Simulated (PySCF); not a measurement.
## Structure revision by computed shifts

A compound C3H3N3 gives the data below (simulated from a calculation) and was assigned the structure `c1cnncn1`.

$^{13}$C{$^{1}$H} NMR (computed): δ 175.2 (CH, 3C).

$^{1}$H NMR (600 MHz, computed): δ 9.36 (s, 3H).

Calculated, not measured (PySCF 2.14): J couplings at B3LYP/pcJ-2, shieldings: GIAO B97-2/pcSseg-2, structure optimised with PBE0-D3(BJ)/def2-TZVP. Isolated molecule, non-relativistic Hamiltonian, equivalent nuclei averaged, one conformer.

δ = σ(ref) − σ, references computed at the same level: $^{1}$H (σref 31.64) and $^{13}$C (σref 185.38) against TMS.

Problem. Compare with the shifts computed for the proposed structure, pairing carbons in order of shift.

Solution. Mapped SMILES: `[cH:1]1[cH:2][n:3][n:4][cH:5][n:6]1`; H(Xn) means a hydrogen on atom n.

| atom | computed for proposal | given list | difference |
| --- | --- | --- | --- |
| C5 | 166.9 | 175.2 | -8.3 |
| C2 | 158.6 | 175.2 | -16.6 |
| C1 | 153.9 | 175.2 | -21.3 |

The rms difference is 16.3 ppm and the largest -21.3 ppm at C1 (aromatic CH next to a ring nitrogen). The proposal also would give 3 carbon signals, not 1. The proposal doesn't fit.

Problem. Which isomer fits?

Solution. 1,3,5-Triazine (SMILES c1ncncn1).

Carbon types of the structure: 3 × CH, which accounts for all hydrogens. δC 175.2: aromatic CH between two ring heteroatoms. δH 9.36: hydrogen on an aromatic CH between two ring heteroatoms; it sits in the deshielding region of the aromatic ring current.

The shifts were computed for this structure.

Shifts are as computed. Against solution values, carbons near 30 ppm lie about +3 ppm off and those near 130 ppm about +7 ppm. Of 1211 compounds with measured shifts, 218 miss one by over three times the rms of a fit or turn the order of signals round; such compounds aren't used in these exercises.

Wall time of the runs with 9 atoms in the input: B97-2/pcSseg-2 NMR shielding (2 runs), 12 to 41 s each; B3LYP/pcJ-2 indirect spin-spin coupling, 43 s. They ran on one thread of AMD EPYC 9R45 or Arm Neoverse N1. This isn't a like-for-like benchmark. The hosts were shared with other jobs.
